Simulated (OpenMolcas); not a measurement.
# NO+ (nitrosonium) at 6 levels

Aim: a comparison of 6 runs (HF/3-21G, HF/aug-cc-pVTZ, M06-2X/aug-cc-pVTZ, PBE/aug-cc-pVTZ, PBE0/aug-cc-pVTZ, SVWN5/aug-cc-pVTZ) of NO+ (nitrosonium). 

Program for the calculation: OpenMolcas 26.06.

## 1. The structure to begin with

NO+ has 2 atoms, charge +1, and is taken as a singlet. As SMILES, `N#[O+]`. The bond length is the measured one.

Bond lengths: N1–O2 1.063 Å.

## 2. Energy and gradient at HF/3-21G (run 1)

Input file geom.xyz:

```xyz
2

N      0.000000     0.000000     0.000000
O      0.000000     0.000000     1.063220
```

Input file mol.input:

```
&GATEWAY
  BASLIB=$CurrDir
  COORD=geom.xyz
  BASIS=3-21G
  GROUP=NoSym

&SEWARD

&SCF
  CHARGE=1
  THRESHOLDS=1e-10 1e-07 1e-07 1e-05
  PRORBITALS=1 1

&ALASKA
```

The basis set 3-21G is read from a file made from the Basis Set Exchange's data (not shown).

On the command line:

```console
$ export MOLCAS_MEM=1860
$ pymolcas mol.input > mol.log
```

Output:

```text
--- Start Module: gateway ---
[...]
--- Stop Module: gateway /rc=_RC_ALL_IS_WELL_ ---
[...]
      Basis functions           18
[...]
--- Start Module: scf ---
[...]
       Convergence after  14 Iterations
[...]
::    Total SCF energy                               -128.1368079758
[...]
      Total spin, S                                     0.0000000000
[...]
      Total electronic charge=   14.000000
      Total            charge=    1.000000
[...]
      Dipole Moment (debye):
      Origin of the operator (angstrom)=    0.0000    0.0000    0.5669
                   X= -3.6940E-16               Y=  6.3195E-16               Z= -9.2515E-01           Total=  9.2515E-01
      Center of Charge (angstrom)
[...]
--- Stop Module: scf /rc=_RC_ALL_IS_WELL_ ---
--- Start Module: alaska ---
[...]
 *              Molecular gradients               *
 **************************************************
  Irreducible representation: a
 ------------------------------------------------------------------------------------------
                              X                       Y                       Z
 ------------------------------------------------------------------------------------------
  N1               -5.13673469866888E-16    3.93778233497492E-16   -5.66471930168699E-02
  O2                5.13673469866888E-16   -3.93778233497493E-16    5.66471930168699E-02
 ------------------------------------------------------------------------------------------
--- Stop Module: alaska /rc=_RC_ALL_IS_WELL_ ---
[...]
```

Wall time 1.8 s (1 thread of Arm Neoverse V1, shared host); peak memory 0.37 GiB.

## 3. Energy and gradient at HF/aug-cc-pVTZ (run 2)

Input file run.inp:

```
* NO Hartree-Fock
>>> EXPORT MOLCAS_PRINT=2

&GATEWAY
 BasLib=$CurrDir
 Coord
 2
 angstrom
 N        0.000000       0.000000       0.000000
 O        0.000000       0.000000       1.063220
 Basis=aug-cc-pVTZ
 Group=NoSym

&SEWARD

&SCF
 Charge=1
 Thresholds=1e-10 1e-07 1e-07 1e-05
 PrOrbitals=1 1

&ALASKA
```

The basis set aug-cc-pVTZ is read from a file made from the Basis Set Exchange's data (not shown).

On the command line:

```console
$ export MOLCAS_MEM=1860
$ pymolcas run.inp > run.log
```

Output:

```text
--- Start Module: gateway ---
[...]
--- Stop Module: gateway /rc=_RC_ALL_IS_WELL_ ---
[...]
      Basis functions           92
[...]
--- Start Module: scf ---
[...]
       Convergence after  14 Iterations
[...]
::    Total SCF energy                               -128.9662456841
[...]
      Total spin, S                                     0.0000000000
[...]
      Total electronic charge=   14.000000
      Total            charge=    1.000000
[...]
      Dipole Moment (debye):
      Origin of the operator (angstrom)=    0.0000    0.0000    0.5669
                   X=  6.2143E-16               Y=  7.0742E-16               Z= -6.4299E-01           Total=  6.4299E-01
      Center of Charge (angstrom)
[...]
--- Stop Module: scf /rc=_RC_ALL_IS_WELL_ ---
[...]
--- Start Module: alaska ---
[...]
 *              Molecular gradients               *
 **************************************************
  Irreducible representation: a
 ------------------------------------------------------------------------------------------
                              X                       Y                       Z
 ------------------------------------------------------------------------------------------
  N1                3.89911170551360E-14    1.83175307460368E-14   -1.37644734714666E-01
  O2               -3.89911170551360E-14   -1.83175307460368E-14    1.37644734714645E-01
 ------------------------------------------------------------------------------------------
--- Stop Module: alaska /rc=_RC_ALL_IS_WELL_ ---
[...]
```

It took 6 s on 1 thread of Arm Neoverse V1, shared host; peak memory 0.51 GiB.

Runs 3 to 5 aren't shown in full; the table further down has their settings and results.

## 4. Energy and gradient at SVWN5/aug-cc-pVTZ (run 6)

Input file struct.xyz:

```xyz
2

N      0.000000     0.000000     0.000000
O      0.000000     0.000000     1.063220
```

Input file calc.input:

```
* NO Kohn-Sham DFT
>>> EXPORT MOLCAS_PRINT=2
&GATEWAY
BasLib=$CurrDir
Coord=struct.xyz
Basis=aug-cc-pVTZ
Group=NoSym
&SEWARD
GridInput
Grid=UltraFine
End of Grid
&SCF
Charge=1
KSDFT=SVWN5
Thresholds=1e-10 1e-07 1e-07 1e-05
PrOrbitals=1 1
&ALASKA
```

The basis set aug-cc-pVTZ is read from a file made from the Basis Set Exchange's data (not shown).

On the command line:

```console
$ export MOLCAS_MEM=1860
$ pymolcas calc.input > calc.log
```

Output:

```text
--- Start Module: gateway ---
[...]
--- Stop Module: gateway /rc=_RC_ALL_IS_WELL_ ---
[...]
      Basis functions           92
[...]
--- Start Module: scf ---
[...]
       Convergence after  16 Iterations
[...]
::    Total KS-DFT energy                            -128.6222094860
[...]
      Total spin, S                                     0.0000000000
[...]
      Total electronic charge=   14.000000
      Total            charge=    1.000000
[...]
      Dipole Moment (debye):
      Origin of the operator (angstrom)=    0.0000    0.0000    0.5669
                   X= -6.1231E-15               Y=  7.8695E-15               Z= -3.0967E-01           Total=  3.0967E-01
      Center of Charge (angstrom)
[...]
--- Stop Module: scf /rc=_RC_ALL_IS_WELL_ ---
[...]
--- Start Module: alaska ---
[...]
 *              Molecular gradients               *
 **************************************************
  Irreducible representation: a
 ------------------------------------------------------------------------------------------
                              X                       Y                       Z
 ------------------------------------------------------------------------------------------
  N1               -1.50533729542651E-13    1.61328073900550E-13   -1.97489969601961E-03
  O2                1.50523102667295E-13   -1.61335012794454E-13    1.97489969605513E-03
 ------------------------------------------------------------------------------------------
--- Stop Module: alaska /rc=_RC_ALL_IS_WELL_ ---
[...]
```

Wall time 13 s (1 thread of Arm Neoverse V1, shared host); peak memory 0.51 GiB.

## 5. All runs side by side

```csv
run,level,integration grid,energy (Eh),HOMO energy (eV),LUMO energy (eV),HOMO–LUMO gap (eV),wall time
1,HF/3-21G,–,-128.136808,-31.18,-8.45,22.73,1.8 s
2,HF/aug-cc-pVTZ,–,-128.966246,-30.99,-7.60,23.39,6 s
3,M06-2X/aug-cc-pVTZ,UltraFine,-129.545093,-27.27,-11.43,15.84,22 s
4,PBE/aug-cc-pVTZ,UltraFine,-129.462902,-23.12,-14.54,8.58,18 s
5,PBE0/aug-cc-pVTZ,UltraFine,-129.450904,-25.31,-13.03,12.28,18 s
6,SVWN5/aug-cc-pVTZ,UltraFine,-128.622209,-23.19,-14.81,8.38,13 s
```

## 6. Results

| quantity | value |
| --- | --- |
| run 6: total energy | -128.62221 Eh |
| run 6: HOMO energy | -23.19 eV |
| run 6: LUMO energy | -14.81 eV |
| run 6: HOMO–LUMO gap | 8.38 eV |
| run 6: largest force on an atom | 0.102 eV/Å |

**Reading.** The HOMO–LUMO gap runs from 8.38 eV (SVWN5/aug-cc-pVTZ) to 23.39 eV (HF/aug-cc-pVTZ). Exact exchange widens orbital gaps. Totals of different functionals can't be ranked against each other. All runs together took 78 s, the longest 22 s.
